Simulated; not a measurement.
`C=C=C(C)F` + NH₃ → `C=C=C(N)F` + CH₄  (substitution at a C–C bond)

Computed with an electronic-structure code on PBE0-D4/def2-TZVP structures; ΔE is electronic, products minus reactants. CBS: MP2 limit from def2 TZ/QZ plus the TZ coupled-cluster correction, frozen cores. This one scheme is used for every species. DFT in def2-TZVPP. One conformer a species, not always the lowest.

**Question.** Is it downhill or uphill in electronic energy at CCSD(T)/CBS, and by how much? (Best estimate.)

**Answer.** The calculation gave: Uphill: ΔE = +19.9 kJ/mol.

**Question.** What do these levels give: LDA (SPW92), BLYP-D4, B97M-V, r2SCAN0-D4, r2SCAN, CAM-B3LYP, HF/def2-SVP, MP2/def2-SVP, CCSD(T)/def2-SVP, MP2/def2-QZVPP, SCS-MP2/def2-QZVPP, CCSD/CBS(def2)? (Estimate.)

**Answer.** The calculation gave: LDA (SPW92) 3.0, BLYP-D4 8.7, B97M-V 10.4, r2SCAN0-D4 10.2, r2SCAN 8.1, CAM-B3LYP 10.2, HF/def2-SVP 1.7, MP2/def2-SVP 3.3, CCSD(T)/def2-SVP 4.6, MP2/def2-QZVPP 18.7, SCS-MP2/def2-QZVPP 18.8, CCSD/CBS(def2) 20.5 kJ/mol.

Largest T1 diagnostic among the species: 0.012.

From BLYP to BHLYP (50 % exact exchange), in def2-TZVPP and without D4, ΔE moves by +3.6 kJ/mol. Leaving LDA and LC-ωPBE aside and taking each functional with its dispersion term where it has one, the values, not all of them listed here, spread over 6.0 kJ/mol, from PBE-D4 to ωB97M-V. LDA lies −4.3 kJ/mol from PBE without D4. At CCSD(T), def2-SVP lies −15.3 kJ/mol from the extrapolated value and def2-TZVPP −2.7 kJ/mol.

Wall-clock times of runs on species here (4 to 10 atoms): BLYP-D4/def2-TZVPP single point (4 runs), 0.25 to 2.6 s each; CCSD(T)/def2-SVP single point (4 runs), 0.2 to 7 s each; CCSD(T)/def2-QZVPP single point (2 runs), 4.8 to 10 s each; PBE0-D4/def2-TZVP vibrational analysis (4 runs), 1.7 s to 2.9 min each. They ran on 2 threads of AMD EPYC 7R13 or Arm Neoverse V1 (where recorded). Some hosts were shared with other jobs. The program was a development build.
